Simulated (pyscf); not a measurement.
**Four-centre exchange: H₃Si–Cl + H₂ -> H₃Si–Cl + H₂**

Gas phase, singlet surface, charge 0. Bonds broken: Si1–H3, H6–H7. Bonds formed: Si1–H6, H3–H7. Single points on ωB97X-D3(BJ)/def2-SVP structures (PySCF, gas phase).

Transition state (Å):

```xyz
7

Si    -0.1840     0.0120    -0.2150
Cl     1.2123     1.3642    -1.0379
H     -1.5343    -0.9245    -0.5705
H     -1.1607     1.0413     0.2067
H      0.5925    -1.2109    -0.5190
H     -0.6291    -0.7887     1.1948
H     -1.3219    -1.0889     0.4529
```

One imaginary mode, 1506i cm⁻¹; descent along it reached the two sides named.

| bond | change | reactant side (Å) | saddle | product side |
|---|---|---|---|---|
| Si1–H3 | breaks | 1.486 | 1.681 | 3.1 |
| H6–H7 | breaks | 0.760 | 1.059 | 2.8 |
| Si1–H6 | forms | 3.1 | 1.681 | 1.486 |
| H3–H7 | forms | 2.8 | 1.058 | 0.760 |

Electronic energies relative to the separated reactants (kJ/mol):

| level | barrier | reaction energy | reverse barrier |
|---|---|---|---|
| ωB97X-D3(BJ)/def2-TZVP | 255.9 | 0.0 | 255.9 |
| PBE/def2-TZVP | 210.9 | 0.0 | 210.9 |
| r²SCAN/def2-TZVP | 226.6 | 0.0 | 226.6 |
| B3LYP-D3(BJ)/def2-TZVP | 250.1 | 0.0 | 250.1 |
| PBE0-D3(BJ)/def2-TZVP | 227.2 | 0.0 | 227.2 |
| M06-2X/def2-TZVP | 260.5 | 0.0 | 260.5 |
| ωB97M-D3(BJ)/def2-TZVP | 248.3 | 0.0 | 248.3 |
| HF/def2-TZVP | 342.8 | 0.0 | 342.8 |

With ωB97M-D3(BJ)/def2-TZVP energies and thermal terms (ideal gas, 1 atm, RRHO with modes under 100 cm⁻¹ raised to 100, one conformer, R ln 2 for chiral ones without a mode under 150 cm⁻¹), in kJ/mol:

```
T (K)    ΔH‡    ΔG‡   ΔH   ΔG
-----  -----  -----  ---  ---
298    252.7  287.6  0.0  0.0
600    248.0  325.0  0.0  0.0
900    246.7  363.9  0.0  0.0
1200   247.2  403.0  0.0  0.0
```

At the saddle there is also a short H–Si contact that neither side keeps. One saddle was located; it need not be the lowest between these sides.
